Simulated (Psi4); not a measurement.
# Si2H3F (SMILES F[Si][SiH3]) at U-wB97X-D/jun-cc-pVTZ (density fitting, sweep point 8)

Aim: the energy change on altering one bond length of Si2H3F at U-wB97X-D/jun-cc-pVTZ (density fitting, sweep point 8), from 2 runs. 

Program for the calculation: Psi4 1.11.

## (1) The molecule

Si2H3F has 6 atoms, charge 0, and is taken as a triplet. As SMILES, `F[Si][SiH3]`. The shape is that of a GFN2-xTB optimisation.

Bond lengths: F1–Si2 1.664 Å, Si2–Si3 2.271 Å, Si3–H4 1.471 Å, Si3–H5 1.463 Å, Si3–H6 1.471 Å. Angles: F1–Si2–Si3 109.4°, Si2–Si3–H4 116.3°, Si2–Si3–H5 100.6°, Si2–Si3–H6 116.1°, H4–Si3–H5 109.3°, H4–Si3–H6 104.9°, H5–Si3–H6 109.4°.

## (2) A single-point energy at U-wB97X-D/jun-cc-pVTZ (density fitting, sweep point 8)

The input, input.dat:

```
memory 1600 MB

molecule system {
  0 3
  F      0.57750030    -4.28005960     2.37274012
  Si     2.23507357    -2.19280040     0.70373401
  Si    -0.33419807     1.02065998    -0.51547949
  H     -2.45076691     0.34007511    -2.18471237
  H      1.45756466     2.60171824    -1.90688484
  H     -1.48517356     2.51042557     1.53060257
  units bohr
  symmetry c1
}

set reference uks
set puream true
set scf_type df
set dft_radial_points 99
set dft_spherical_points 590
set maxiter 150

energy("wb97x-d/jun-cc-pVTZ")
print_variables()
```

Started as:

```
$ psi4 -n 1 input.dat output.dat
```

output.dat:

```text
[...]
  Running in c1 symmetry.
[...]
  Nuclear repulsion =  132.965292049810330
[...]
  Multiplicity = 3
[...]
  Nalpha       = 21
  Nbeta        = 19
[...]
    Number of basis functions: 167
[...]
   @DF-UKS iter   1:  -680.52202816502631   -6.27073e-01   2.83409e-03 DIIS/ADIIS
[...]
   @DF-UKS iter   9:  -680.60658702487694   -6.34469e-08   2.96025e-07 DIIS
[...]
   @S^2 Observed:                2.004285229E+00
[...]
    Orbital Energies [Eh]
    ---------------------
    Alpha Occupied:
       1A    -66.339792     2A    -66.300976     3A    -24.806285
       4A     -5.445151     5A     -5.414173     6A     -3.791158
       7A     -3.790793     8A     -3.788573     9A     -3.760422
      10A     -3.757362    11A     -3.757147    12A     -1.284632
      13A     -0.687585    14A     -0.617310    15A     -0.533672
      16A     -0.532023    17A     -0.497302    18A     -0.452106
      19A     -0.448714    20A     -0.342488    21A     -0.267270
    Alpha Virtual:
      22A      0.027624    23A      0.037572    24A      0.052905
      25A      0.061197    26A      0.066059    27A      0.067460
[...]
  @DF-UKS Final Energy:  -680.60658702487694
   => Energetics <=
    Nuclear Repulsion Energy =            132.9652920498103299
    One-Electron Energy =               -1208.3211864618865548
    Two-Electron Energy =                 433.2092772329931449
    DFT Exchange-Correlation Energy =     -38.4584290498244314
    Empirical Dispersion Energy =          -0.0015407959695256
    VV10 Nonlocal Energy =                  0.0000000000000000
    Total Energy =                       -680.6065870248769443
[...]
 Multipole Moments:
 ------------------------------------------------------------------------------------
     Multipole            Electronic (a.u.)      Nuclear  (a.u.)        Total (a.u.)
 ------------------------------------------------------------------------------------
 L = 1.  Multiply by 2.5417464519 to convert [e a0] to [Debye]
 Dipole X            :          2.4508999           -2.2961328            0.1547671
 Dipole Y            :         -5.7838055            6.2376681            0.4538626
 Dipole Z            :          2.7637252           -3.0727639           -0.3090387
 Magnitude           :                                                    0.5704814
[...]
```

It took 35 s on 1 thread of AMD EPYC 9B14 (Zen 4), shared host; peak memory 1.3 GiB.

## (3) The distorted shape

The input, calc.dat:

```
memory 1600 mb

molecule m {
  0 3
  F      1.63576772    -3.93977283     3.20734333
  Si     3.29334099    -1.85251364     1.53833722
  Si     0.72406935     1.36094674     0.31912372
  H     -2.45076691     0.34007511    -2.18471237
  H      2.51583207     2.94200500    -1.07228163
  H     -0.42690614     2.85071233     2.36520578
  units au
  symmetry c1
}

set {
  basis                jun-cc-pVTZ
  reference            uks
  puream               true
  scf_type             df
  dft_radial_points    99
  dft_spherical_points 590
  maxiter              150
}

energy_value, wavefunction = energy("wb97x-d", return_wfn=True)
```

Started as:

```
$ psi4 calc.dat calc.out -n 1
```

calc.out:

```text
[...]
  Running in c1 symmetry.
[...]
  Nuclear repulsion =  130.697967912486575
[...]
  Multiplicity = 3
[...]
  Nalpha       = 21
  Nbeta        = 19
[...]
    Number of basis functions: 167
[...]
   @DF-UKS iter   1:  -680.44861713332455   -7.21952e-01   2.83086e-03 DIIS/ADIIS
[...]
   @DF-UKS iter  11:  -680.53977493004913   -5.00689e-07   5.75258e-07 DIIS
[...]
   @S^2 Observed:                2.030696850E+00
[...]
    Orbital Energies [Eh]
    ---------------------
    Alpha Occupied:
       1A    -66.353051     2A    -66.333920     3A    -24.813966
       4A     -5.457475     5A     -5.441180     6A     -3.803386
       7A     -3.803170     8A     -3.800769     9A     -3.787595
      10A     -3.784880    11A     -3.783813    12A     -1.291831
      13A     -0.685836    14A     -0.616888    15A     -0.540009
      16A     -0.538497    17A     -0.498624    18A     -0.457725
      19A     -0.396197    20A     -0.348233    21A     -0.275171
    Alpha Virtual:
      22A     -0.007655    23A      0.032916    24A      0.038208
      25A      0.052780    26A      0.061609    27A      0.064773
[...]
  @DF-UKS Final Energy:  -680.53977493004913
   => Energetics <=
    Nuclear Repulsion Energy =            130.6979679124865754
    One-Electron Energy =               -1203.3389535206133587
    Two-Electron Energy =                 430.4687479856393679
    DFT Exchange-Correlation Energy =     -38.3662516868518324
    Empirical Dispersion Energy =          -0.0012856207099249
    VV10 Nonlocal Energy =                  0.0000000000000000
    Total Energy =                       -680.5397749300492478
[...]
 Multipole Moments:
 ------------------------------------------------------------------------------------
     Multipole            Electronic (a.u.)      Nuclear  (a.u.)        Total (a.u.)
 ------------------------------------------------------------------------------------
 L = 1.  Multiply by 2.5417464519 to convert [e a0] to [Debye]
 Dipole X            :          3.3614526           -2.8072821            0.5541705
 Dipole Y            :         -5.6276709            6.0733076            0.4456367
 Dipole Z            :          3.4727966           -3.4758821           -0.0030854
 Magnitude           :                                                    0.7111305
[...]
```

Wall time 39 s (1 thread of AMD EPYC 9B14 (Zen 4), shared host); peak memory 1.3 GiB.

## (4) Results

Level: U-wB97X-D/jun-cc-pVTZ (density fitting, sweep point 8).

| quantity | value |
| --- | --- |
| first shape: total energy | -680.60659 Eh |
| first shape: dipole moment | 1.45 D |
| first shape: HOMO energy (highest over α and β) | -7.27 eV |
| first shape: LUMO energy (lowest over α and β) | -2.50 eV |
| first shape: dispersion energy | -4.05 kJ/mol |
| first shape: ⟨S²⟩ | 2.004 |
| distorted shape: total energy | -680.53977 Eh |
| distorted shape: dipole moment | 1.81 D |
| distorted shape: HOMO energy (highest over α and β) | -7.49 eV |
| distorted shape: LUMO energy (lowest over α and β) | -2.85 eV |
| distorted shape: dispersion energy | -3.38 kJ/mol |
| distorted shape: ⟨S²⟩ | 2.031 |
| energy change with the Si3–H4 bond stretched from 1.471 to 2.207 Å | 1.818 eV |

In words: With the Si3–H4 bond stretched from 1.471 to 2.207 Å the energy rises by 1.82 eV (175 kJ/mol). The first shape isn't relaxed at this level, so the change isn't measured from a minimum.
